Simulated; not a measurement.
A nudged elastic band was laid between two geometries of CH3O + FH (7 atoms, charge 0, multiplicity 2).

Level of theory: UKS PBE-D4/def2-SVP.

```
movable images  : 9
climbing image  : yes
spring          : 5.0 eV/Å²
optimiser       : quadratic models (default)
start path      : through a guess of the saddle point
force threshold : 0.05 eV/Å
iteration limit : 60
end points      : relaxed
```

Image 0:

```xyz
7
Properties=species:S:1:pos:R:3
H -0.527 -1.434 -0.242
F 0.139 -2.111 -0.117
O -1.064 0.154 -0.314
C 0.097 0.754 0.036
H 0.225 0.596 1.150
H 0.143 1.851 -0.161
H 0.987 0.191 -0.353
```

Image 10:

```xyz
7
Properties=species:S:1:pos:R:3
H -0.833 -0.827 -0.499
F 0.366 -1.675 0.839
O -1.047 0.132 -0.559
C 0.075 0.799 -0.186
H 0.449 -0.739 1.021
H -0.067 1.885 -0.077
H 1.057 0.424 -0.538
```

**Question.** Which bonds break or form, and what moves?

**Answer.** Bonds broken: H1–F2, C4–H5. Bonds formed: H1–O3, F2–H5.

**Question.** Give the energies along the band, and the barrier.

**Answer.** The forces met the threshold. The highest image is number 7 of 0 to 10, 57.3 kJ/mol above the first end and 79.6 kJ/mol above the last; the last end lies 22.3 kJ/mol below the first. A vibrational analysis at the climbing image gives one clearly imaginary mode, 1206i cm⁻¹: a first-order saddle point.

```
image  path coordinate (Å)  energy (kJ/mol)  H1–F2 (Å)  C4–H5 (Å)  H1–O3 (Å)
    0                 0.00              0.0       0.96       1.13       1.68
    1                 0.27              0.2       0.96       1.13       1.68
    2                 0.55              0.2       0.96       1.13       1.68
    3                 0.82              0.0       0.96       1.12       1.68
    4                 1.10              0.6       0.96       1.12       1.67
    5                 1.37              8.2       0.97       1.13       1.58
    6                 1.65             32.1       1.04       1.17       1.39
    7                 1.92             57.3       1.26       1.26       1.16
    8                 2.25             19.3       1.50       1.50       1.04
    9                 2.57            -16.4       1.80       1.76       0.99
   10                 2.90            -22.3       1.99       1.99       0.98
```

**Question.** What is the geometry of the highest image?

**Answer.** 
```xyz
7
Properties=species:S:1:pos:R:3
H -0.588 -1.027 -0.303
F 0.052 -1.642 0.591
O -0.913 0.019 -0.671
C 0.102 0.664 -0.079
H 0.321 -0.237 0.774
H -0.097 1.714 0.218
H 1.121 0.508 -0.529
```

**Question.** What are the harmonic wavenumbers there?

**Answer.** 1206i, 424, 580, 650, 850, 991, 1093, 1201, 1226, 1262, 1434, 1750, 1977, 2847, 3057 cm⁻¹.

Run time: 81 s on 2 threads of AMD EPYC 9R14 (Zen 4) (shared host), peak memory 0.15 GiB.
